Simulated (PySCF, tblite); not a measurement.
# C6H3F4I, a complex of two parts: infrared bands, interaction energy, NMR shifts, core binding energies and electronic excitations, part 3 of 3

tblite 0.8.0 and PySCF 2.14.0. Atoms count from 0, parts from 1.

## Step 7: Interaction energy: B3LYP-D4/def2-SVP

Job settings and geometry (Å):

```
{"job": {"kind": "inter", "xc": "B3LYP", "basis": "def2-SVP", "disp": "d4"}, "charge": 0, "multiplicity": 1, "parts": [{"atoms": "0-11", "charge": 0, "multiplicity": 1}, {"atoms": "12-13", "charge": 0, "multiplicity": 1}]}
F     -0.141065     2.638161    -0.179825
C     -0.062650     1.307410    -0.085231
C     -1.236704     0.566318    -0.120713
C     -1.129463    -0.812469     0.006239
F     -2.247159    -1.544510     0.000870
C      0.089376    -1.451528     0.141091
C      1.228295    -0.663735     0.155318
F      2.418551    -1.258300     0.282670
C      1.180877     0.716139     0.046898
H     -2.198736     1.048124    -0.185985
H      0.150634    -2.522812     0.234842
H      2.081319     1.307275     0.066648
I     -1.032407     0.394233    -3.236952
F     -0.953351     0.296585    -5.194889
```

With the program's defaults for keys left out, this is: B3LYP-D4/def2-SVP interaction energy, counterpoise and uncorrected, gas phase.

Standard output:

```text
part 1, own basis, geometry of the cluster
coarse grid: 11640 points
cycle   1  E = -529.3685707199  dE =  1.605e+00  |g| = 7.905e-01  |ddm| = 4.919e+00
cycle   2  E = -529.2629508790  dE =  1.056e-01  |g| = 1.133e+00  |ddm| = 1.950e+00
cycle   3  E = -529.4754789452  dE = -2.125e-01  |g| = 1.161e-01  |ddm| = 1.226e+00
cycle   4  E = -529.4781072690  dE = -2.628e-03  |g| = 4.036e-02  |ddm| = 1.651e-01
cycle   5  E = -529.4784543270  dE = -3.471e-04  |g| = 1.186e-02  |ddm| = 5.295e-02
cycle   6  E = -529.4784866019  dE = -3.227e-05  |g| = 1.667e-03  |ddm| = 1.913e-02
cycle   7  E = -529.4784871476  dE = -5.457e-07  |g| = 1.592e-04  |ddm| = 1.857e-03
final grid: 118176 points
cycle   8  E = -529.5592127835  dE = -3.381e-05  |g| = 7.003e-03  |ddm| = 3.430e-02
cycle   9  E = -529.5591980855  dE =  1.470e-05  |g| = 1.155e-02  |ddm| = 1.822e-02
cycle  10  E = -529.5592223185  dE = -2.423e-05  |g| = 5.201e-04  |ddm| = 1.225e-02
cycle  11  E = -529.5592223764  dE = -5.790e-08  |g| = 1.113e-04  |ddm| = 8.408e-04
cycle  12  E = -529.5592223789  dE = -2.521e-09  |g| = 3.486e-05  |ddm| = 2.004e-04
cycle  13  E = -529.5592223791  dE = -1.885e-10  |g| = 1.850e-05  |ddm| = 4.679e-05
converged SCF energy = -529.5592223791

part 2, own basis, geometry of the cluster
coarse grid: 13328 points
cycle   1  E = -395.7753086419  dE = -2.932e+01  |g| = 3.069e+00  |ddm| = 8.173e+00
cycle   2  E = -395.8799573860  dE = -1.046e-01  |g| = 2.927e+00  |ddm| = 7.183e+00
cycle   3  E = -397.4035412924  dE = -1.524e+00  |g| = 7.721e-01  |ddm| = 3.340e+00
cycle   4  E = -397.4651659478  dE = -6.162e-02  |g| = 4.715e-01  |ddm| = 8.152e-01
cycle   5  E = -397.5065667649  dE = -4.140e-02  |g| = 3.433e-02  |ddm| = 3.596e-01
cycle   6  E = -397.5068246114  dE = -2.578e-04  |g| = 3.887e-03  |ddm| = 3.244e-02
cycle   7  E = -397.5068277801  dE = -3.169e-06  |g| = 4.326e-04  |ddm| = 3.947e-03
final grid: 25648 points
cycle   8  E = -397.5068134452  dE =  8.871e-08  |g| = 8.824e-04  |ddm| = 1.113e-03
cycle   9  E = -397.5068129282  dE =  5.170e-07  |g| = 1.872e-03  |ddm| = 1.986e-03
cycle  10  E = -397.5068135953  dE = -6.671e-07  |g| = 3.928e-05  |ddm| = 1.311e-03
cycle  11  E = -397.5068135956  dE = -3.290e-10  |g| = 4.851e-06  |ddm| = 6.217e-05
converged SCF energy = -397.5068135956

part 1, own basis, relaxed alone
coarse grid: 11640 points
cycle   1  E = -529.3679760669  dE =  1.601e+00  |g| = 7.928e-01  |ddm| = 4.947e+00
cycle   2  E = -529.2596538921  dE =  1.083e-01  |g| = 1.142e+00  |ddm| = 1.976e+00
cycle   3  E = -529.4754836554  dE = -2.158e-01  |g| = 1.177e-01  |ddm| = 1.244e+00
cycle   4  E = -529.4781971053  dE = -2.713e-03  |g| = 4.060e-02  |ddm| = 1.668e-01
cycle   5  E = -529.4785484573  dE = -3.514e-04  |g| = 1.187e-02  |ddm| = 5.323e-02
cycle   6  E = -529.4785808394  dE = -3.238e-05  |g| = 1.670e-03  |ddm| = 1.929e-02
cycle   7  E = -529.4785813875  dE = -5.482e-07  |g| = 1.483e-04  |ddm| = 1.857e-03
final grid: 118176 points
cycle   8  E = -529.5591258521  dE = -3.325e-05  |g| = 7.072e-03  |ddm| = 3.610e-02
cycle   9  E = -529.5591107827  dE =  1.507e-05  |g| = 1.168e-02  |ddm| = 1.843e-02
cycle  10  E = -529.5591356693  dE = -2.489e-05  |g| = 5.524e-04  |ddm| = 1.244e-02
cycle  11  E = -529.5591357350  dE = -6.567e-08  |g| = 1.118e-04  |ddm| = 8.752e-04
cycle  12  E = -529.5591357374  dE = -2.430e-09  |g| = 3.922e-05  |ddm| = 2.060e-04
cycle  13  E = -529.5591357376  dE = -2.401e-10  |g| = 2.106e-05  |ddm| = 5.430e-05
converged SCF energy = -529.5591357376

part 2, own basis, relaxed alone
coarse grid: 13328 points
cycle   1  E = -395.7874008441  dE = -2.932e+01  |g| = 3.066e+00  |ddm| = 8.174e+00
cycle   2  E = -395.9027612089  dE = -1.154e-01  |g| = 2.910e+00  |ddm| = 7.172e+00
cycle   3  E = -397.4034584188  dE = -1.501e+00  |g| = 7.728e-01  |ddm| = 3.331e+00
cycle   4  E = -397.4663287863  dE = -6.287e-02  |g| = 4.660e-01  |ddm| = 8.098e-01
cycle   5  E = -397.5066284426  dE = -4.030e-02  |g| = 3.300e-02  |ddm| = 3.549e-01
cycle   6  E = -397.5068667040  dE = -2.383e-04  |g| = 3.877e-03  |ddm| = 3.140e-02
cycle   7  E = -397.5068700224  dE = -3.318e-06  |g| = 4.068e-04  |ddm| = 4.106e-03
final grid: 25648 points
cycle   8  E = -397.5068053203  dE =  4.108e-08  |g| = 6.396e-04  |ddm| = 8.771e-04
cycle   9  E = -397.5068050865  dE =  2.338e-07  |g| = 1.292e-03  |ddm| = 1.398e-03
cycle  10  E = -397.5068053958  dE = -3.093e-07  |g| = 6.192e-05  |ddm| = 9.138e-04
cycle  11  E = -397.5068053968  dE = -1.001e-09  |g| = 3.937e-06  |ddm| = 7.869e-05
cycle  12  E = -397.5068053968  dE = -4.150e-12  |g| = 7.681e-07  |ddm| = 5.712e-06
converged SCF energy = -397.5068053968

cluster
final grid: 143824 points
cycle   1  E = -927.0686513012  dE = -1.025e-02  |g| = 6.107e-02  |ddm| = 1.137e+00
cycle   2  E = -927.0675805395  dE =  1.071e-03  |g| = 8.837e-02  |ddm| = 2.968e-01
cycle   3  E = -927.0696755479  dE = -2.095e-03  |g| = 2.059e-02  |ddm| = 1.494e-01
cycle   4  E = -927.0697724851  dE = -9.694e-05  |g| = 5.132e-03  |ddm| = 2.636e-02
cycle   5  E = -927.0697763160  dE = -3.831e-06  |g| = 2.060e-03  |ddm| = 6.297e-03
cycle   6  E = -927.0697773091  dE = -9.931e-07  |g| = 5.215e-04  |ddm| = 3.172e-03
cycle   7  E = -927.0697773683  dE = -5.916e-08  |g| = 1.899e-04  |ddm| = 7.301e-04
cycle   8  E = -927.0697773757  dE = -7.478e-09  |g| = 2.724e-05  |ddm| = 2.291e-04
cycle   9  E = -927.0697773759  dE = -1.453e-10  |g| = 1.484e-05  |ddm| = 4.550e-05
converged SCF energy = -927.0697773759

part 1 in the basis of the cluster
final grid: 143824 points
cycle   1  E = -529.5598803652  dE = -6.655e-04  |g| = 1.647e-03  |ddm| = 1.759e-01
cycle   2  E = -529.5598820654  dE = -1.700e-06  |g| = 6.726e-04  |ddm| = 5.602e-03
cycle   3  E = -529.5598821279  dE = -6.246e-08  |g| = 4.885e-04  |ddm| = 1.532e-03
cycle   4  E = -529.5598821822  dE = -5.430e-08  |g| = 1.989e-04  |ddm| = 7.781e-04
cycle   5  E = -529.5598821921  dE = -9.932e-09  |g| = 2.381e-05  |ddm| = 2.552e-04
cycle   6  E = -529.5598821922  dE = -1.105e-10  |g| = 9.434e-06  |ddm| = 3.579e-05
converged SCF energy = -529.5598821922

part 2 in the basis of the cluster
final grid: 143824 points
cycle   1  E = -397.5076478369  dE = -8.340e-04  |g| = 3.808e-03  |ddm| = 4.377e-01
cycle   2  E = -397.5076461562  dE =  1.681e-06  |g| = 6.191e-03  |ddm| = 1.415e-02
cycle   3  E = -397.5076541472  dE = -7.991e-06  |g| = 1.154e-03  |ddm| = 5.611e-03
cycle   4  E = -397.5076543929  dE = -2.457e-07  |g| = 2.943e-04  |ddm| = 1.547e-03
cycle   5  E = -397.5076544154  dE = -2.254e-08  |g| = 2.955e-05  |ddm| = 4.118e-04
cycle   6  E = -397.5076544156  dE = -1.558e-10  |g| = 3.968e-06  |ddm| = 4.590e-05
converged SCF energy = -397.5076544156

Interaction energy (kcal/mol)
  counterpoise       -6.332
  uncorrected        -7.278
  dispersion part    -4.926
  deformation        -0.057
  binding            -6.389

Decomposition of the uncorrected value (kcal/mol)
  electrostatic      -3.824
  Pauli               8.607
  orbital            -7.136
  dispersion         -4.926

Charge of each part in the cluster: 0.060 -0.060
```

Wall time 76 s (1 thread of Intel Xeon Platinum 8375C at 2.90GHz, shared host); peak memory 0.73 GiB.

In short: -6.33 kcal/mol with counterpoise, basis-set superposition error 0.95.

## Step 8: TDDFT and polarisability: BLYP/def2-SVP

The job, as its differences from that of step 7:

```diff
@@ -1,2 +1,2 @@
-{"job": {"kind": "inter", "xc": "B3LYP", "basis": "def2-SVP", "disp": "d4"}, "charge": 0, "multiplicity": 1, "parts": [{"atoms": "0-11", "charge": 0, "multiplicity": 1}, {"atoms": "12-13", "charge": 0, "multiplicity": 1}]}
+{"job": {"kind": "uv", "xc": "BLYP", "basis": "def2-SVP", "nstates": 1, "ntriplets": 2, "tda": true, "scf": {"damp": 2.0, "guess": "1e", "max_cycle": 91}}, "charge": 0, "multiplicity": 1, "parts": [{"atoms": "0-11", "charge": 0, "multiplicity": 1}, {"atoms": "12-13", "charge": 0, "multiplicity": 1}]}
 F     -0.141065     2.638161    -0.179825
```

Level: TDA BLYP/def2-SVP, vertical, gas phase, core orbitals frozen in the response.

Standard output:

```text
damping 2.00 in the first 6 cycles
final grid: 143824 points
cycle   1  E = -601.8152715529  dE =  2.267e+02  |g| = 2.501e+01  |ddm| = 1.381e+02
cycle   2  E = -228.8510292605  dE =  3.730e+02  |g| = 2.446e+01  |ddm| = 2.988e+02
cycle   3  E = 106.9018960216  dE =  3.358e+02  |g| = 1.477e+01  |ddm| = 5.891e+02
cycle   4  E = 149.5766563473  dE =  4.267e+01  |g| = 1.409e+01  |ddm| = 8.776e+01
cycle   5  E = 153.6329530969  dE =  4.056e+00  |g| = 1.236e+01  |ddm| = 2.553e+01
cycle   6  E = -594.7982227614  dE = -7.484e+02  |g| = 2.245e+01  |ddm| = 8.569e+02
cycle   7  E = -262.7050797361  dE =  3.321e+02  |g| = 2.461e+01  |ddm| = 1.908e+02
cycle   8  E = -830.1239354716  dE = -5.674e+02  |g| = 9.293e+00  |ddm| = 1.689e+02
cycle   9  E = -763.4996344478  dE =  6.662e+01  |g| = 1.573e+01  |ddm| = 8.296e+01
cycle  10  E = -904.3259343325  dE = -1.408e+02  |g| = 7.656e+00  |ddm| = 8.999e+01
cycle  11  E = -915.7750264276  dE = -1.145e+01  |g| = 5.452e+00  |ddm| = 1.443e+01
cycle  12  E = -910.5770881891  dE =  5.198e+00  |g| = 6.714e+00  |ddm| = 1.421e+01
cycle  13  E = -924.0186867846  dE = -1.344e+01  |g| = 3.033e+00  |ddm| = 8.918e+00
cycle  14  E = -915.0196899421  dE =  8.999e+00  |g| = 4.643e+00  |ddm| = 8.400e+00
cycle  15  E = -926.1986271739  dE = -1.118e+01  |g| = 1.747e+00  |ddm| = 7.344e+00
cycle  16  E = -926.6693918627  dE = -4.708e-01  |g| = 7.709e-01  |ddm| = 2.259e+00
cycle  17  E = -926.7587903062  dE = -8.940e-02  |g| = 4.043e-01  |ddm| = 1.147e+00
cycle  18  E = -926.7927996868  dE = -3.401e-02  |g| = 2.293e-01  |ddm| = 5.159e-01
cycle  19  E = -926.8017120977  dE = -8.912e-03  |g| = 9.612e-02  |ddm| = 2.502e-01
cycle  20  E = -926.8037910821  dE = -2.079e-03  |g| = 4.972e-02  |ddm| = 2.062e-01
cycle  21  E = -926.8043728305  dE = -5.817e-04  |g| = 2.006e-02  |ddm| = 7.854e-02
cycle  22  E = -926.8044790011  dE = -1.062e-04  |g| = 6.309e-03  |ddm| = 3.184e-02
cycle  23  E = -926.8044876184  dE = -8.617e-06  |g| = 1.745e-03  |ddm| = 8.252e-03
cycle  24  E = -926.8044881548  dE = -5.365e-07  |g| = 9.156e-04  |ddm| = 2.876e-03
cycle  25  E = -926.8044883181  dE = -1.633e-07  |g| = 2.112e-04  |ddm| = 1.270e-03
cycle  26  E = -926.8044883256  dE = -7.472e-09  |g| = 1.085e-04  |ddm| = 4.119e-04
cycle  27  E = -926.8044883281  dE = -2.492e-09  |g| = 4.222e-05  |ddm| = 1.723e-04
cycle  28  E = -926.8044883283  dE = -2.037e-10  |g| = 2.983e-05  |ddm| = 5.955e-05
converged SCF energy = -926.8044883283

Static polarisability (au): isotropic 91.880, principal 78.543 87.347 109.750

Singlet excitations
state   eV       nm        f      main configurations
  1   2.8443    435.9   0.00034   H->L 0.96

Triplet excitations (Tamm-Dancoff, eV): 2.0551 2.0793

== part 1 alone, relaxed ==
damping 2.00 in the first 6 cycles
final grid: 118176 points
cycle   1  E = -458.4277952692  dE =  2.943e+01  |g| = 1.161e+01  |ddm| = 2.572e+02
cycle   2  E = -359.8923930766  dE =  9.854e+01  |g| = 1.470e+01  |ddm| = 4.910e+02
cycle   3  E = 8.7336483610  dE =  3.686e+02  |g| = 1.044e+01  |ddm| = 1.469e+03
cycle   4  E = 14.9511552704  dE =  6.218e+00  |g| = 9.682e+00  |ddm| = 5.036e+02
cycle   5  E = 17.2506549737  dE =  2.299e+00  |g| = 9.840e+00  |ddm| = 1.656e+02
cycle   6  E = -476.6278372104  dE = -4.939e+02  |g| = 1.052e+01  |ddm| = 2.724e+03
cycle   7  E = -425.4332214213  dE =  5.119e+01  |g| = 1.014e+01  |ddm| = 2.716e+02
cycle   8  E = -507.9312931923  dE = -8.250e+01  |g| = 8.687e+00  |ddm| = 2.706e+02
cycle   9  E = -523.5024489788  dE = -1.557e+01  |g| = 4.632e+00  |ddm| = 2.839e+01
cycle  10  E = -526.4204908286  dE = -2.918e+00  |g| = 3.847e+00  |ddm| = 5.918e+00
cycle  11  E = -527.0760748796  dE = -6.556e-01  |g| = 3.185e+00  |ddm| = 4.174e+00
cycle  12  E = -527.1552193742  dE = -7.914e-02  |g| = 3.215e+00  |ddm| = 2.913e+00
cycle  13  E = -528.3186024950  dE = -1.163e+00  |g| = 2.337e+00  |ddm| = 2.951e+00
cycle  14  E = -528.8245776751  dE = -5.060e-01  |g| = 1.484e+00  |ddm| = 2.618e+00
cycle  15  E = -529.2438270020  dE = -4.192e-01  |g| = 8.438e-01  |ddm| = 2.504e+00
cycle  16  E = -529.4171793188  dE = -1.734e-01  |g| = 3.312e-01  |ddm| = 1.151e+00
cycle  17  E = -529.4414055388  dE = -2.423e-02  |g| = 1.208e-01  |ddm| = 4.453e-01
cycle  18  E = -529.4443467952  dE = -2.941e-03  |g| = 5.034e-02  |ddm| = 1.623e-01
cycle  19  E = -529.4450087511  dE = -6.620e-04  |g| = 1.489e-02  |ddm| = 6.928e-02
cycle  20  E = -529.4450672401  dE = -5.849e-05  |g| = 5.076e-03  |ddm| = 2.272e-02
cycle  21  E = -529.4450718477  dE = -4.608e-06  |g| = 1.360e-03  |ddm| = 6.530e-03
cycle  22  E = -529.4450722889  dE = -4.412e-07  |g| = 2.139e-04  |ddm| = 2.177e-03
cycle  23  E = -529.4450722975  dE = -8.641e-09  |g| = 9.284e-05  |ddm| = 4.976e-04
cycle  24  E = -529.4450722989  dE = -1.340e-09  |g| = 4.474e-05  |ddm| = 1.314e-04
cycle  25  E = -529.4450722993  dE = -4.327e-10  |g| = 2.701e-05  |ddm| = 7.966e-05
converged SCF energy = -529.4450722993

Static polarisability (au): isotropic 59.162, principal 29.050 74.211 74.224

Singlet excitations
state   eV       nm        f      main configurations
  1   5.2146    237.8   0.00000   H->L 0.40, H-1->L+1 0.40, H-1->L 0.10

Triplet excitations (Tamm-Dancoff, eV): 4.2877 4.6919

== part 2 alone, relaxed ==
damping 2.00 in the first 6 cycles
final grid: 25648 points
cycle   1  E = -386.7536543148  dE = -6.350e+00  |g| = 9.713e+00  |ddm| = 1.314e+01
cycle   2  E = -290.3402952788  dE =  9.641e+01  |g| = 2.450e+01  |ddm| = 2.073e+01
cycle   3  E = -158.0079918102  dE =  1.323e+02  |g| = 9.173e+00  |ddm| = 7.721e+00
cycle   4  E = -93.8003782415  dE =  6.421e+01  |g| = 7.167e+00  |ddm| = 1.426e+01
cycle   5  E = -92.2250681826  dE =  1.575e+00  |g| = 8.001e+00  |ddm| = 1.227e+00
cycle   6  E = -358.0316940998  dE = -2.658e+02  |g| = 1.991e+01  |ddm| = 3.084e+01
cycle   7  E = -230.9499635308  dE =  1.271e+02  |g| = 1.442e+01  |ddm| = 1.939e+01
cycle   8  E = -367.0819702649  dE = -1.361e+02  |g| = 5.809e+00  |ddm| = 2.387e+01
cycle   9  E = -380.1998463280  dE = -1.312e+01  |g| = 5.085e+00  |ddm| = 2.052e+01
cycle  10  E = -394.7605315244  dE = -1.456e+01  |g| = 3.190e+00  |ddm| = 8.926e+00
cycle  11  E = -396.3270620261  dE = -1.567e+00  |g| = 2.131e+00  |ddm| = 1.468e+00
cycle  12  E = -397.1481113938  dE = -8.210e-01  |g| = 8.327e-01  |ddm| = 2.270e+00
cycle  13  E = -397.2204929642  dE = -7.238e-02  |g| = 7.127e-01  |ddm| = 1.481e+00
cycle  14  E = -397.3552671821  dE = -1.348e-01  |g| = 2.424e-02  |ddm| = 6.338e-01
cycle  15  E = -397.3552836526  dE = -1.647e-05  |g| = 3.120e-02  |ddm| = 4.690e-02
cycle  16  E = -397.3554604346  dE = -1.768e-04  |g| = 4.865e-03  |ddm| = 2.577e-02
cycle  17  E = -397.3554646350  dE = -4.200e-06  |g| = 2.842e-04  |ddm| = 3.379e-03
cycle  18  E = -397.3554646573  dE = -2.233e-08  |g| = 2.605e-05  |ddm| = 2.995e-04
cycle  19  E = -397.3554646575  dE = -1.796e-10  |g| = 4.486e-06  |ddm| = 4.200e-05
converged SCF energy = -397.3554646575

Static polarisability (au): isotropic 20.728, principal 17.328 17.328 27.529

Singlet excitations
state   eV       nm        f      main configurations
  1   2.6745    463.6   0.00058   H->L 1.00

Triplet excitations (Tamm-Dancoff, eV): 1.7515 1.7515
```

It took 2.3 min on 1 thread of Intel Xeon Platinum 8375C at 2.90GHz, shared host; peak memory 0.83 GiB.

Despite a poor start guess and a damping factor outside the range 0 to 1, the SCF converged in each of its 3 runs, the longest in 28 cycles.

Frontier orbitals and where they lie:

```tsv
orbital	eV	atoms
HOMO−3	-6.88	C2 32 %, C6 18 %, F7 12 %
HOMO−2	-6.79	C8 24 %, C5 24 %, C3 14 %
HOMO−1	-6.00	I12 78 %, F13 20 %
HOMO	-5.97	I12 75 %, F13 19 %
LUMO	-3.58	I12 66 %, F13 24 %
LUMO+1	-1.67	C1 30 %, C5 25 %, C3 13 %
LUMO+2	-1.66	C6 26 %, C2 23 %, C3 19 %
```

Further results of this job:

```tsv
property	computed
dipole moment (D)	3.63
polarisability (Å³)	13.62
HOMO–LUMO gap (eV)	2.39
−ε(HOMO) (eV)	5.97
```

What binding changes (parts relaxed alone, same level, their own basis):

```tsv
part	S1 alone (eV)	f	α alone (Å³)
1	5.21	0.000	8.77
2	2.67	0.001	3.07
```

## Step 9: Comparing the runs

Energies in kcal/mol, with wall time:

```tsv
run	counterpoise	BSSE	electrostatic	Pauli	orbital	dispersion	time
PBE0-D3(BJ)/def2-SVP	-6.00	0.84	-4.07	7.05	-7.08	-2.75	100 s
B3LYP-D4/def2-SVP	-6.33	0.95	-3.82	8.61	-7.14	-4.93	76 s
```

## Step 10: Results

What follows sums up all 3 parts.

| quantity | value |
| --- | --- |
| binding energy (GFN2-xTB) | -3.78 kcal/mol |
| strongest single infrared mode (GFN2-xTB) | 1592 cm⁻¹ |
| interaction energy, counterpoise (PBE0-D3(BJ)/def2-SVP) | -6.00 kcal/mol |
| superposition error | 0.84 kcal/mol |
| binding energy (with deformation) | -6.05 kcal/mol |
| ΔG of binding, 298 K, 1 atm (xTB thermal terms) | +3.2 kcal/mol |
| 13C shifts against TMS (PBE0/def2-SVP+pcSseg-1, means over atoms taken as alike) | 176.5, 175.6, 175.4, 107.7, 95.2 ppm |
| 1H shifts against TMS (PBE0/def2-SVP+pcSseg-1) | 7.05, 7.04, 6.15 ppm |
| 19F shifts against CFCl3 (PBE0/def2-SVP+pcSseg-1) | -98.6, -99.6, -99.9, -692.3 ppm |
| largest proton shift on binding | H9, -0.73 ppm |
| C1s binding energies, SCAN/pcX-2 (standing for 2 of 6 atoms) | C1 293.94, C2 291.52 eV |
| lowest singlet (BLYP/def2-SVP) | 2.84 eV (436 nm), f = 0.000 |
| lowest triplet | 2.06 eV |
| range of the interaction energy over the runs of this table | -6.33 to -6.00 kcal/mol |

What this shows: At its xTB geometry the search ends with the contact C2···I12 (inside the van der Waals sum, 3.13 Å); 4 starts can't prove it the lowest minimum. No mode is imaginary at GFN2-xTB; the softest lies at 23 cm⁻¹. Of the attraction, orbital 51 %, electrostatic 29 %, dispersion 20 %; Pauli repulsion takes back 7.05 kcal/mol. With harmonic xTB thermal terms the free energy of binding in the gas phase is about +3.2 kcal/mol; soft modes make that rough. The geometry is that of tight binding, not a minimum at this level, so the binding values are rough. A part with a negative deformation was relaxed at another level. On binding (GIAO PBE0/pcSseg-1 I:def2-SVP NMR shielding, core potentials from Rb on, gas phase), H9 moves most among the protons, 0.73 ppm upfield. C1 (carbon bonded to 2 C, F) binds its C1s electron 2.42 eV more tightly than C2 (carbon bonded to 2 C, H). Only 2 of the 6 C atoms are covered by sound results. The lowest singlet, at 2.84 eV, is HOMO→LUMO 0.96 and is dark. The lowest triplet lies 0.79 eV below the lowest singlet. Spin-orbit coupling, left out, mixes singlets and triplets in elements this heavy. The interaction energy runs from -6.33 (B3LYP-D4/def2-SVP) to -6.00 kcal/mol (PBE0-D3(BJ)/def2-SVP). Outside the core-level steps, atoms from Rb on carry core potentials, lighter ones are non-relativistic, and spin-orbit coupling is left out. Spin-orbit coupling is left out, which matters for shieldings and couplings at and beside the heavy atoms.
